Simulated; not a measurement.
# CH6Si: reaction (reductive elimination), part 2 of 4

How high is the barrier for the reaction (reductive elimination)? Relax the two ends, then run a nudged elastic band between them. Meant to form: H2–H3; to break: Si1–H2, Si1–H3. The start is a guess near the saddle point, from which both ends are pulled out.

RKS BHLYP/def2-mTZVP. Earlier steps stand in the parts before.

### 5 More of the same log: pulled along the bonds that form and break, towards end B

Output, continued:

```text
622 factors; integrals over basis functions are off by at most 2.1e-3 eV
mean field -9009.28452560 eV, -331.0850996035 hartree, gradient 2.5e-5 eV, S^2 0.000000; 0 other end points of the search recorded, 0 dependent functions left out
the calculation of the forces begins
reference -9009.28469600 eV, -331.0851058655 hartree; 13, 13 occupied and 46, 46 virtual orbitals, 622 factors
relax step  11: F+E_penalty+E_count = -9009.28452560 eV  Δ(F+E_penalty+E_count) = -5.687e-2 eV  max|allowed force component| = 1.256e0 eV/Å  E_restraint = 0.03572128 eV  max|allowed force component, restraints' pulls added| = 4.874e-1 eV/Å  Δτ_max = 0.1950 Å  (25 SCF iters, accepted)
  distance H 1 - H 2 = 0.7076 Å
  distance Si 0 - H 1 = 2.6642 Å
  distance Si 0 - H 2 = 2.6700 Å
these checks for a lower state are left out or cut short: starts, cluster_reference, orbital_swaps, neighbouring_geometries, increment
622 factors; integrals over basis functions are off by at most 2.1e-3 eV
mean field -9009.30152140 eV, -331.0857241874 hartree, gradient 5.4e-5 eV, S^2 0.000000; 0 other end points of the search recorded, 0 dependent functions left out
the calculation of the forces begins
reference -9009.30169099 eV, -331.0857304198 hartree; 13, 13 occupied and 46, 46 virtual orbitals, 622 factors
relax step  12: F+E_penalty+E_count = -9009.30152140 eV  Δ(F+E_penalty+E_count) = -1.700e-2 eV  max|allowed force component| = 1.340e0 eV/Å  E_restraint = 0.03229811 eV  max|allowed force component, restraints' pulls added| = 4.541e-1 eV/Å  Δτ_max = 0.1494 Å  (22 SCF iters, accepted)
  distance H 1 - H 2 = 0.7059 Å
  distance Si 0 - H 1 = 2.6628 Å
  distance Si 0 - H 2 = 2.6664 Å
these checks for a lower state are left out or cut short: starts, cluster_reference, orbital_swaps, neighbouring_geometries, increment
622 factors; integrals over basis functions are off by at most 2.1e-3 eV
mean field evaluation 96: about -9009.3187 eV, gradient 2.2e-4 eV
mean field -9009.31870101 eV, -331.0863555266 hartree, gradient 1.5e-5 eV, S^2 0.000000; 0 other end points of the search recorded, 0 dependent functions left out
the calculation of the forces begins
reference -9009.31887095 eV, -331.0863617716 hartree; 13, 13 occupied and 46, 46 virtual orbitals, 622 factors
relax step  13: F+E_penalty+E_count = -9009.31870101 eV  Δ(F+E_penalty+E_count) = -1.718e-2 eV  max|allowed force component| = 1.326e0 eV/Å  E_restraint = 0.03142123 eV  max|allowed force component, restraints' pulls added| = 1.249e-1 eV/Å  Δτ_max = 0.1793 Å  (26 SCF iters, accepted)
  distance H 1 - H 2 = 0.7057 Å
  distance Si 0 - H 1 = 2.6590 Å
  distance Si 0 - H 2 = 2.6611 Å
these checks for a lower state are left out or cut short: starts, cluster_reference, orbital_swaps, neighbouring_geometries, increment
622 factors; integrals over basis functions are off by at most 1.8e-3 eV
mean field -9009.32814474 eV, -331.0867025774 hartree, gradient 1.5e-5 eV, S^2 0.000000; 0 other end points of the search recorded, 0 dependent functions left out
the calculation of the forces begins
reference -9009.32831514 eV, -331.0867088394 hartree; 13, 13 occupied and 46, 46 virtual orbitals, 622 factors
relax step  14: F+E_penalty+E_count = -9009.32814474 eV  Δ(F+E_penalty+E_count) = -9.444e-3 eV  max|allowed force component| = 4.842e-1 eV/Å  E_restraint = 0.10171644 eV  max|allowed force component, restraints' pulls added| = 2.255e0 eV/Å  Δτ_max = 0.1963 Å  (26 SCF iters, rejected (line search))
  distance H 1 - H 2 = 0.7411 Å
  distance Si 0 - H 1 = 2.6681 Å
  distance Si 0 - H 2 = 2.6721 Å
these checks for a lower state are left out or cut short: starts, cluster_reference, orbital_swaps, neighbouring_geometries, increment
622 factors; integrals over basis functions are off by at most 2.1e-3 eV
mean field -9009.31519042 eV, -331.0862265147 hartree, gradient 2.7e-5 eV, S^2 0.000000; 0 other end points of the search recorded, 0 dependent functions left out
the calculation of the forces begins
reference -9009.31535966 eV, -331.0862327343 hartree; 13, 13 occupied and 46, 46 virtual orbitals, 622 factors
relax step  15: F+E_penalty+E_count = -9009.31519042 eV  Δ(F+E_penalty+E_count) = +3.511e-3 eV  max|allowed force component| = 1.416e0 eV/Å  E_restraint = 0.02860184 eV  max|allowed force component, restraints' pulls added| = 2.861e-1 eV/Å  Δτ_max = 0.0823 Å  (23 SCF iters, rejected (line search))
  distance H 1 - H 2 = 0.7035 Å
  distance Si 0 - H 1 = 2.6616 Å
  distance Si 0 - H 2 = 2.6632 Å
these checks for a lower state are left out or cut short: starts, cluster_reference, orbital_swaps, neighbouring_geometries, increment
622 factors; integrals over basis functions are off by at most 2.1e-3 eV
mean field -9009.32084656 eV, -331.0864343739 hartree, gradient 1.7e-5 eV, S^2 0.000000; 0 other end points of the search recorded, 0 dependent functions left out
the calculation of the forces begins
reference -9009.32101630 eV, -331.0864406118 hartree; 13, 13 occupied and 46, 46 virtual orbitals, 622 factors
relax step  16: F+E_penalty+E_count = -9009.32084656 eV  Δ(F+E_penalty+E_count) = -2.146e-3 eV  max|allowed force component| = 1.322e0 eV/Å  E_restraint = 0.03132458 eV  max|allowed force component, restraints' pulls added| = 1.598e-2 eV/Å  Δτ_max = 0.0395 Å  (22 SCF iters, accepted)
  distance H 1 - H 2 = 0.7057 Å
  distance Si 0 - H 1 = 2.6591 Å
  distance Si 0 - H 2 = 2.6609 Å
622 factors; integrals over basis functions are off by at most 2.1e-3 eV
mean field evaluation 128: about -9009.3208 eV, gradient 4.1e-3 eV
mean field -9009.32084656 eV, -331.0864343739 hartree, gradient 1.7e-5 eV, S^2 0.000000; 1 other end points of the search recorded, 0 dependent functions left out
the calculation of the forces begins
reference -9009.32101630 eV, -331.0864406118 hartree; 13, 13 occupied and 46, 46 virtual orbitals, 622 factors
Total energy: -9009.32101630 eV, -331.0864406118 hartree
Atom 0 at    -0.997232    -0.134841     0.416871 Å, force    -0.000286     0.000917    -0.000647 eV/Å
Atom 1 at     1.543438     0.067934     1.174814 Å, force    -0.257179     0.294619     1.308757 eV/Å
Atom 2 at     1.662014    -0.084081     0.495981 Å, force     0.263430    -0.294518    -1.322435 eV/Å
Atom 3 at    -0.953843     1.495829    -0.558548 Å, force     0.012142    -0.006263    -0.012779 eV/Å
Atom 4 at    -1.797677     1.453251    -1.252020 Å, force     0.012534     0.000546    -0.002070 eV/Å
Atom 5 at    -1.106407     2.366045     0.067158 Å, force    -0.009262     0.008617     0.006621 eV/Å
Atom 6 at    -0.071281     1.650303    -1.169669 Å, force    -0.015126    -0.014794     0.015979 eV/Å
Atom 7 at    -0.431613    -0.994541    -0.695688 Å, force    -0.006252     0.010877     0.006573 eV/Å
Dipole moment:     0.080683     0.144003    -0.123730 e Å
```

Wall time 35 s (1 thread of Intel Xeon Platinum 8175M at 2.50GHz (Skylake/Cascade Lake), shared host); peak memory 0.13 GiB.

Step by step:

| step | energy from step 1 (eV) | largest force component (eV/Å) |
| --- | --- | --- |
| 1 | 0.0000 | 3.2465 |
| 2 | 1.2325 | 3.9521 |
| 3 | 2.2519 | 3.4509 |
| 4 | 2.3597 | 3.6834 |
| 5 | 1.0965 | 5.4302 |
| 6 | -0.1852 | 3.0352 |
| 7 | -0.8228 | 1.5825 |
| 8 | -1.1388 | 1.1451 |
| 9 | -1.2971 | 1.1682 |
| 10 | -1.3119 | 1.3139 |
| 11 | -1.3688 | 1.2564 |
| 12 | -1.3858 | 1.3400 |
| 13 | -1.4030 | 1.3261 |
| 14x | -1.4124 | 0.4842 |
| 15x | -1.3995 | 1.4161 |
| 16 | -1.4051 | 1.3224 |

Step 1 is the start. 2 steps were tried and not accepted (marked x). Energies and forces in the table leave out the springs, which the log lists apart; the run stops on the force with the springs' pull added.

After: Bond lengths: H2–H3 0.706 Å, Si1–C4 1.901 Å, C4–H5 1.093 Å, C4–H6 1.083 Å, C4–H7 1.085 Å, Si1–H8 1.516 Å. Angles: Si1–C4–H5 105.9°, Si1–C4–H6 112.9°, Si1–C4–H7 115.5°, H5–C4–H6 106.8°, H5–C4–H7 106.0°, H6–C4–H7 109.0°, C4–Si1–H8 95.8°.

Pairs that crossed the distance rule for bonds on the way: came closer H2–H3; moved apart Si1–H2, Si1–H3.

### 6 End point B

It starts where the restrained run ended.

input.yaml

```yaml
crystal:
  periodic: [false, false, false]
  atoms:
    - { symbol: Si, position_ang: [-0.997232, -0.134841, 0.416871] }
    - { symbol: H, position_ang: [1.543438, 0.067934, 1.174814] }
    - { symbol: H, position_ang: [1.662014, -0.084081, 0.495981] }
    - { symbol: C, position_ang: [-0.953843, 1.495829, -0.558548] }
    - { symbol: H, position_ang: [-1.797677, 1.453251, -1.25202] }
    - { symbol: H, position_ang: [-1.106407, 2.366045, 0.067158] }
    - { symbol: H, position_ang: [-0.071281, 1.650303, -1.169669] }
    - { symbol: H, position_ang: [-0.431613, -0.994541, -0.695688] }
basis:
  gaussian: { orbitals: def2-mTZVP }
hamiltonian:
  xc: { name: BHLYP }
relax:
  f_tol: 0.03
  max_steps: 50
```

On the command line:

```console
$ dft run input.yaml --threads 1 --pin off --max-ram 2048MiB --backend cpu --events-out ev --progress --plain --runs-dir out
```

Output (excerpt; [...] marks lines left out):

```text
Warning: RAYON_NUM_THREADS=1 ignored (pool sized by the plan → 1); use --threads N
[...]
[... 1 set-up line as earlier in the session ...]
[...]
623 factors; integrals over basis functions are off by at most 5.9e-4 eV
[...]
mean field -9009.32082684 eV, -331.0864336495 hartree, gradient 5.8e-5 eV, S^2 0.000000; 0 other end points of the search recorded, 0 dependent functions left out
[...]
reference -9009.32099747 eV, -331.0864399198 hartree; 13, 13 occupied and 46, 46 virtual orbitals, 623 factors
[...]
Atom 3 at    -0.943838     1.496961    -0.548019 Å, force    -0.008322    -0.007054     0.005495 eV/Å
Atom 4 at    -1.765087     1.422844    -1.263940 Å, force     0.000725     0.003879    -0.004311 eV/Å
Atom 5 at    -1.130885     2.372394     0.061206 Å, force     0.006662    -0.002222    -0.000113 eV/Å
Atom 6 at    -0.049229     1.661366    -1.137840 Å, force     0.000827     0.003985    -0.001688 eV/Å
Atom 7 at    -0.440914    -0.994431    -0.676315 Å, force    -0.000048     0.001011     0.005334 eV/Å
Dipole moment:     0.090985     0.140049    -0.128626 e Å
```

Wall time 24 s (1 thread of Intel Xeon Platinum 8175M at 2.50GHz (Skylake/Cascade Lake), shared host); peak memory 0.13 GiB.

The steps of the relaxation:

| step | energy from step 1 (eV) | largest force component (eV/Å) |
| --- | --- | --- |
| 1 | 0.0000 | 1.3226 |
| 2x | 0.0883 | 1.7932 |
| 3 | -0.0223 | 0.2840 |
| 4x | -0.0209 | 0.1533 |
| 5 | -0.0240 | 0.1501 |
| 6x | -0.0235 | 0.1802 |
| 7 | -0.0252 | 0.0748 |
| 8 | -0.0255 | 0.0083 |

Step 1 is the start. 3 steps were tried and not accepted (marked x).

After: Bond lengths: H2–H3 0.741 Å, Si1–C4 1.901 Å, C4–H5 1.092 Å, C4–H6 1.083 Å, C4–H7 1.084 Å, Si1–H8 1.515 Å. Angles: Si1–C4–H5 106.3°, Si1–C4–H6 113.1°, Si1–C4–H7 114.8°, H5–C4–H6 107.1°, H5–C4–H7 105.9°, H6–C4–H7 109.0°, C4–Si1–H8 95.7°.

### 7 Nudged elastic band

crystal.atoms is end A as relaxed above, and neb.final_atoms is end B, turned to lie on A. With 5 inner images the band has 7 in all. The start path is listed, through a guess of the saddle.

input.yaml

```yaml
crystal:
  periodic: [false, false, false]
  atoms:
    - { symbol: Si, position_ang: [0.186144, 0.033423, 0.125451] }
    - { symbol: H, position_ang: [-0.054658, -0.133814, 1.571148] }
    - { symbol: H, position_ang: [1.634331, 0.222394, -0.082135] }
    - { symbol: C, position_ang: [-0.774003, 1.49689, -0.54023] }
    - { symbol: H, position_ang: [-1.840593, 1.364791, -0.397338] }
    - { symbol: H, position_ang: [-0.4864, 2.414828, -0.040035] }
    - { symbol: H, position_ang: [-0.598476, 1.631801, -1.601573] }
    - { symbol: H, position_ang: [-0.218947, -1.210413, -0.556389] }
basis:
  gaussian: { orbitals: def2-mTZVP }
hamiltonian:
  xc: { name: BHLYP }
neb:
  order_check: false
  images: 5
  f_tol: 0.03
  max_iterations: 60
  final_atoms:
    - { symbol: Si, position_ang: [-0.92133764, -0.07946343, 0.53446307] }
    - { symbol: H, position_ang: [1.53528613, 0.04338438, 1.02072748] }
    - { symbol: H, position_ang: [1.71189333, -0.09668496, 0.31483486] }
    - { symbol: C, position_ang: [-0.95160245, 1.50321354, -0.51858765] }
    - { symbol: H, position_ang: [-1.83163838, 1.42813777, -1.16076093] }
    - { symbol: H, position_ang: [-1.06445702, 2.40390299, 0.07179102] }
    - { symbol: H, position_ang: [-0.10571854, 1.621834, -1.18615987] }
    - { symbol: H, position_ang: [-0.52502744, -1.00442429, -0.59740899] }
  initial_path:
    images:
      - { positions_ang: [[0.186144, 0.033423, 0.125451], [-0.054658, -0.133814, 1.571148], [1.634331, 0.222394, -0.082135], [-0.774003, 1.49689, -0.54023], [-1.840593, 1.364791, -0.397338], [-0.4864, 2.414828, -0.040035], [-0.598476, 1.631801, -1.601573], [-0.218947, -1.210413, -0.556389]] }
      - { positions_ang: [[0.12285555, 0.02230349, 0.08543379], [0.30067275, -0.08678158, 1.48704143], [1.61781058, 0.14585022, 0.10776473], [-0.80911719, 1.50653946, -0.56844107], [-1.87266782, 1.33591432, -0.54949791], [-0.60599749, 2.38305378, 0.02345493], [-0.52456655, 1.71702493, -1.58308439], [-0.38159184, -1.20400463, -0.52377251]] }
      - { positions_ang: [[0.05956711, 0.01118398, 0.04541658], [0.6560035, -0.03974916, 1.40293487], [1.60129015, 0.06930644, 0.29766445], [-0.84423137, 1.51618892, -0.59665213], [-1.90474263, 1.30703764, -0.70165783], [-0.72559498, 2.35127957, 0.08694486], [-0.45065711, 1.80224886, -1.56459578], [-0.54423667, -1.19759626, -0.49115602]] }
      - { positions_ang: [[-0.00372134, 6.447e-05, 0.00539937], [1.01133425, 0.00728327, 1.3188283], [1.58476973, -0.00723734, 0.48756418], [-0.87934556, 1.52583838, -0.6248632], [-1.93681745, 1.27816096, -0.85381774], [-0.84519247, 2.31950535, 0.15043478], [-0.37674766, 1.88747279, -1.54610716], [-0.70688151, -1.19118788, -0.45853954]] }
      - { positions_ang: [[-0.30959344, -0.02644483, 0.18175394], [1.18598488, 0.01931697, 1.21946136], [1.62714426, -0.03705321, 0.42998774], [-0.90343119, 1.51829677, -0.58943802], [-1.90175776, 1.32815323, -0.95613214], [-0.91828065, 2.3476379, 0.1242202], [-0.28640462, 1.79892653, -1.42612473], [-0.64626348, -1.12893335, -0.50482935]] }
      - { positions_ang: [[-0.61546554, -0.05295413, 0.3581085], [1.3606355, 0.03135067, 1.12009442], [1.66951879, -0.06686909, 0.3724113], [-0.92751682, 1.51075515, -0.55401283], [-1.86669807, 1.3781455, -1.05844653], [-0.99136884, 2.37577045, 0.09800561], [-0.19606158, 1.71038027, -1.3061423], [-0.58564546, -1.06667882, -0.55111917]] }
      - { positions_ang: [[-0.92133764, -0.07946343, 0.53446307], [1.53528613, 0.04338438, 1.02072748], [1.71189333, -0.09668496, 0.31483486], [-0.95160245, 1.50321354, -0.51858765], [-1.83163838, 1.42813777, -1.16076093], [-1.06445702, 2.40390299, 0.07179102], [-0.10571854, 1.621834, -1.18615987], [-0.52502744, -1.00442429, -0.59740899]] }
```

On the command line:

```console
$ dft run input.yaml --threads 1 --pin off --max-ram 2048MiB --backend cpu --events-out ev --progress --plain --runs-dir out
```

Output (excerpt; [...] marks lines left out):

```text
Warning: RAYON_NUM_THREADS=1 ignored (pool sized by the plan → 1); use --threads N
[...]
[... 1 set-up line as earlier in the session ...]
[...]
622 factors; integrals over basis functions are off by at most 6.7e-4 eV
[...]
mean field -9012.01564933 eV, -331.1854665493 hartree, gradient 1.8e-5 eV, S^2 0.000000; 0 other end points of the search recorded, 0 dependent functions left out
[...]
reference -9012.01581269 eV, -331.1854725528 hartree; 13, 13 occupied and 46, 46 virtual orbitals, 622 factors
[...]
Atom 4 at    -1.925765     1.571228    -0.648987 Å, force     0.000307    -0.000330    -0.001252 eV/Å
Atom 5 at    -0.515083     2.326814     0.034558 Å, force     0.000188     0.001704    -0.004405 eV/Å
Atom 6 at    -0.421566     1.573679    -1.548779 Å, force     0.000641     0.002184    -0.001943 eV/Å
Atom 7 at    -0.042121    -1.206822    -0.633902 Å, force    -0.000089     0.001183    -0.002121 eV/Å
Dipole moment:     0.030985     0.155033    -0.055834 e Å
this run last wrote the band of iteration 16 to <dir>; this run last wrote the band within `neb.f_tol` of iteration 12 to <dir>
```

Run time: 2.7 min. Hardware: 1 thread of Intel Xeon Platinum 8175M at 2.50GHz (Skylake/Cascade Lake), shared host; peak memory 0.13 GiB.

### 8 Images and barrier

Images 0 and 6 are the ends. Energies count from image 0; the path length is the program's own measure over all atoms.

| image | path (Å) | energy (eV) | H2–H3 (Å) | Si1–H2 (Å) | Si1–H3 (Å) | band force (eV/Å) |
| --- | --- | --- | --- | --- | --- | --- |
| 0 | 0.000 | 0.0000 | 2.39 | 1.48 | 1.48 | - |
| 1 | 0.391 | 0.1004 | 2.26 | 1.47 | 1.46 | 0.021 |
| 2 | 0.782 | 0.7800 | 1.89 | 1.46 | 1.45 | 0.012 |
| 3 | 1.173 | 2.2224 | 1.47 | 1.45 | 1.51 | 0.021 |
| 4* | 1.563 | 3.1471 | 1.07 | 1.53 | 1.67 | 0.010 |
| 5 | 2.376 | 2.6876 | 0.75 | 2.14 | 2.29 | 0.005 |
| 6 | 3.188 | 2.6693 | 0.74 | 2.51 | 2.64 | - |

The star marks the climbing image.

image, energy (eV) and a bar:
```
        0      0.000 
        1      0.100 #
        2      0.780 #######
        3      2.222 #####################
        4      3.147 ##############################
        5      2.688 ##########################
        6      2.669 #########################
```

The top of the band by iteration:

| iteration | highest image above image 0 (eV) | largest band force (eV/Å) |
| --- | --- | --- |
| 1 | 4.4309 | 4.798 |
| 3 | 3.2359 | 2.035 |
| 5 | 2.8426 | 0.616 |
| 7 | 3.1542 | 0.256 |
| 9 | 3.1520 | 0.054 |
| 11 | 3.1502 | 0.034 |
| 13 | 3.1487 | 0.194 |
| 15 | 3.1471 | 0.045 |
| 16 | 3.1471 | 0.021 |

The band as a trajectory file:

```xyz
8
image=0 dE=0.0000
Si    0.186    0.033    0.125
H    -0.055   -0.134    1.571
H     1.634    0.222   -0.082
C    -0.774    1.497   -0.540
H    -1.841    1.365   -0.397
H    -0.486    2.415   -0.040
H    -0.598    1.632   -1.602
H    -0.219   -1.210   -0.556
8
image=1 dE=0.1004
Si    0.118    0.012    0.152
H     0.156   -0.125    1.616
H     1.529    0.264   -0.133
C    -0.818    1.486   -0.537
H    -1.900    1.447   -0.585
H    -0.541    2.373    0.022
H    -0.452    1.622   -1.550
H    -0.244   -1.259   -0.506
8
image=2 dE=0.7800
Si   -0.017   -0.020    0.187
H     0.416   -0.072    1.576
H     1.386    0.263   -0.009
C    -0.864    1.483   -0.550
H    -1.938    1.536   -0.648
H    -0.528    2.346    0.013
H    -0.432    1.566   -1.544
H    -0.175   -1.282   -0.546
8
image=3 dE=2.2224
Si   -0.202   -0.071    0.245
H     0.638   -0.018    1.431
H     1.275    0.226    0.126
C    -0.870    1.486   -0.555
H    -1.941    1.562   -0.650
H    -0.521    2.334    0.021
H    -0.432    1.559   -1.545
H    -0.100   -1.257   -0.594
8
image=4 dE=3.1471
Si   -0.415   -0.139    0.315
H     0.793    0.022    1.241
H     1.224    0.188    0.280
C    -0.849    1.484   -0.560
H    -1.926    1.571   -0.649
H    -0.515    2.327    0.035
H    -0.422    1.574   -1.549
H    -0.042   -1.207   -0.634
8
image=5 dE=2.6876
Si   -0.801   -0.178    0.438
H     1.217    0.103    1.089
H     1.472    0.106    0.383
C    -0.884    1.455   -0.546
H    -1.920    1.548   -0.874
H    -0.701    2.317    0.088
H    -0.263    1.531   -1.429
H    -0.273   -1.062   -0.670
8
image=6 dE=2.6693
Si   -0.921   -0.079    0.534
H     1.535    0.043    1.021
H     1.712   -0.097    0.315
C    -0.952    1.503   -0.519
H    -1.832    1.428   -1.161
H    -1.064    2.404    0.072
H    -0.106    1.622   -1.186
H    -0.525   -1.004   -0.597
```

[end of part 2 of 4]
